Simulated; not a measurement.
Born–Oppenheimer molecular dynamics of CH6OSi (9 atoms, charge 0, multiplicity 1). It starts from a relaxed structure.

All numbers below come from RKS B3LYP/STO-3G.

| Quantity | Value |
| --- | --- |
| ensemble | NVE (velocity Verlet) |
| time step | 0.5 fs |
| steps asked | 300 |
| starting velocities drawn for | 300 K |
| seed | 894792 |

First frame:

```xyz
9
Properties=species:S:1:pos:R:3
O -1.275 -0.215 -1.104
C -0.092 0.467 -0.540
Si 0.516 -0.506 0.971
H -1.507 0.394 -1.901
H -0.331 1.512 -0.238
H 0.728 0.543 -1.288
H -0.507 -0.546 1.988
H 1.685 0.157 1.504
H 0.871 -1.853 0.592
```

Q: What does the run give?

A: All steps were run.

```json
{
 "steps done": "300",
 "time covered": "150 fs",
 "mean temperature over the second half": "144 K",
 "spread of the potential energy over the second half": "3.4 meV per atom",
 "mean potential energy of the second half above the start": "15.7 meV per atom"
}
```

The conserved energy stayed within 0.12 meV per atom of its start (net change 0.074 meV per atom), so the integration is sound. The temperature averaged 0.48 of the 300 K drawn at the start: a run that starts near a minimum puts about half its kinetic energy into the potential. A run of 0.15 ps of so small a system gives no equilibrium averages. Limits of this set-up: minimal basis.

Q: What happens to the structure?

A: The same pairs are bonded in the first frame and the last. Pairs count as bonded within 1.25 times the sum of covalent radii (0.12 Å more for H–H). Another seed would give other details.

Q: How do temperature and energy run in time?

A: 
```csv
time (fs),T (K),potential energy less start (eV),conserved less start (meV/atom)
0.0,300,0.000,0.00
12.5,180,0.109,0.05
25.0,132,0.152,0.06
37.5,110,0.173,0.06
50.0,188,0.102,0.06
62.5,227,0.067,0.02
75.0,150,0.136,0.07
87.5,125,0.159,0.05
100.0,125,0.159,0.09
112.5,145,0.141,0.08
125.0,147,0.139,0.07
137.5,118,0.166,0.09
150.0,93,0.188,0.07
```

Time of the run: 4.1 min on 1 thread of Arm Neoverse V1, with other jobs on the host, peak memory 0.071 GiB.
